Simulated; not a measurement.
## Relaxing NaB2

Level of theory: DFT PBE, scalar-relativistic, plane waves, PAW. Cutoff 420 eV, Γ-centred k mesh, Gaussian smearing, no spin polarisation in the final step.

The start puts NaB2 on the sites of a reported SiS2 cell (I-42d, No. 122), with Na in place of Si, B in place of S, at a guessed volume.

```
Na B
1.0
    -2.28815    2.28815    3.68046
     2.28815   -2.28815    3.68046
     2.28815    2.28815   -3.68046
Na B
2 4
Direct
  0.00000 0.00000 0.00000
  0.75000 0.25000 0.50000
  0.37500 0.35220 0.47720
  0.64780 0.12500 0.02280
  0.87500 0.89780 0.52280
  0.10220 0.62500 0.97720
```

Steps on the 6×6×6 mesh (6 atoms). 10 of 11 steps are shown, and the free energy counts from the last. Trial steps that were taken back and renewals of the plane-wave basis can be among the rows.

| step | ΔF (meV/atom) | V (Å³/atom) | P (GPa) | largest force component (eV/Å) |
| --- | --- | --- | --- | --- |
| 1 | 3780.9 | 12.85 | 53.68 | 8.263 |
| 2 | 2766.0 | 13.02 | 33.63 | 6.820 |
| 3 | 1911.8 | 13.45 | 14.90 | 5.059 |
| 4 | 1308.2 | 13.47 | 2.13 | 3.948 |
| 5 | 818.8 | 13.00 | -6.49 | 3.185 |
| 6 | 389.7 | 12.11 | -11.41 | 2.266 |
| 7 | 85.9 | 10.85 | -10.73 | 0.802 |
| 8 | 5.0 | 9.74 | -3.79 | 0.082 |
| 9 | -1.1 | 9.36 | 0.17 | 0.003 |
| 11 | 0.0 | 9.38 | -0.09 | 0.000 |

A final relaxation ran on a 10×10×10 mesh. The relaxed crystal, Fd-3m (No. 227):

Space group Fd-3m:1 (No. 227). a = 6.073 Å, b = 6.073 Å, c = 6.073 Å, α = 90.00°, β = 90.00°, γ = 90.00°
| atom | site | symmetry | x | y | z |
| --- | --- | --- | --- | --- | --- |
| Na | 8a | -43m | 0.5000 | 0.0000 | 0.5000 |
| B | 16d | .-3m | 0.3750 | 0.8750 | 0.1250 |

```yaml
Volume_per_atom: 9.33 Å³
Density: 2.65 g/cm³
Energy_over_the_elements: 1.14 eV/atom
Gap_on_the_10×10×10_mesh: 0 eV (a metal)
```

The zero of energy is the elements' standard structures at the same level; no fitted shifts are applied.

The final run used a 10×10×10 mesh on its 6-atom cell and 0.10 eV smearing. For metals, differences of a few meV/atom aren't resolved.

Symmetry constrained the relaxation, so the result can be a saddle point.

Cost: 3 runs of about 1.6 core-minutes in all, on Intel Xeon Platinum 8259CL (Skylake/Cascade Lake) (shared hosts).